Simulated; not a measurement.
Cost and result for the atomization energy of `C[C@@H](F)[C@@H](C)F` (14 atoms, 13 bonds).

```xyz
14

C    -0.6599    0.1619    1.8140
C     0.0668    0.5281    0.5464
F     1.4299    0.5729    0.8098
C    -0.1944   -0.4243   -0.6034
C     0.6804   -0.1786   -1.8048
F    -0.0062   -1.7316   -0.1735
H    -0.3645   -0.8340    2.1447
H    -0.4281    0.8825    2.5991
H    -1.7394    0.1673    1.6465
H    -0.2213    1.5323    0.2099
H    -1.2550   -0.3307   -0.8697
H     0.5156    0.8289   -2.1935
H     1.7316   -0.2788   -1.5337
H     0.4445   -0.8958   -2.5918
```

Charge 0, multiplicity 1. All single points use the PBE0-D4/def2-TZVP geometry. It is one conformer, not always the lowest. Program: an electronic-structure code. All runs use 4 threads of an AMD EPYC 7R32 on a shared host. Times are those of one run each, without the atoms' runs, and a repeat can differ threefold. Electronic energies, without spin–orbit coupling; frozen cores. CCSD(T)/CBS adds CCSD(T) − MP2 in def2-TZVPP to the MP2 limit, and its time is that of the two runs behind it. T1 = 0.010. B3LYP takes the VWN-RPA correlation (the form of Gaussian; ORCA's B3LYP/G). HSE06 is the plane-wave form, built on full-range PBE exchange.

CCSD(T)/CBS is a level of theory with its own doubt, some kJ/mol a heavy atom from the limit and from the frozen cores, so smaller differences don't rank the functionals.

| level | functions | wall time | atomization (kcal/mol) | difference from CCSD(T)/CBS | per bond |
| --- | --- | --- | --- | --- | --- |
| revPBE-D4/def2-TZVPP | 298 | 2.3 s | 1320.6 | -3.1 | -0.2 |
| PBE0-D4/def2-TZVPP | 298 | 3.4 s | 1331.4 | 7.7 | 0.6 |
| BHLYP-D4/def2-TZVPP | 298 | 3.4 s | 1285.2 | -38.5 | -3.0 |
| HSE06-D4/def2-TZVPP | 298 | 3.7 s | 1332.3 | 8.6 | 0.7 |
| r2SCAN-D4/def2-TZVPP (with forces) | 298 | 4.8 s | 1327.9 | 4.2 | 0.3 |
| B3LYP-D4/def2-TZVPP (with forces) | 298 | 6 s | 1322.7 | -1.0 | -0.1 |
| B2PLYP/def2-TZVPP | 298 | 7.5 s | 1311.1 | -12.6 | -1.0 |
| ωB97X-V/def2-TZVPP | 298 | 8 s | 1326.7 | 3.0 | 0.2 |
| ωB97M-V/def2-TZVPP (with forces) | 298 | 13 s | 1327.8 | 4.1 | 0.3 |
| CCSD(T)/def2-SVP | 124 | 15 s | 1271.3 | -52.4 | -4.0 |
| MP2/def2-QZVPP | 582 | 33 s | 1332.7 | 9.0 | 0.7 |
| CCSD(T)/def2-TZVPP | 298 | 12 min | 1294.1 | -29.6 | -2.3 |
| CCSD(T)/CBS(def2) | – | 13 min | 1323.7 | 0.0 | 0.0 |

Leaving LDA and LC-ωPBE aside and taking each functional with its dispersion term where it has one, the values, not all of them listed here, spread over 69.5 kcal/mol, from BHLYP-D4 to PBE-D4. LDA lies +174.5 kcal/mol from PBE without D4, its usual overbinding. From PBE to PBE0 (25 % exact exchange), in def2-TZVPP and without D4, the atomization energy moves by −22.4 kcal/mol: exact exchange takes away binding that semilocal exchange gives to molecules. In def2-TZVPP, CCSD(T) changes the Hartree–Fock value by +310.5 kcal/mol (the triples alone add +17.4 kcal/mol) and MP2 changes it by +331.8 kcal/mol; breaking electron pairs costs correlation energy, which Hartree–Fock lacks.
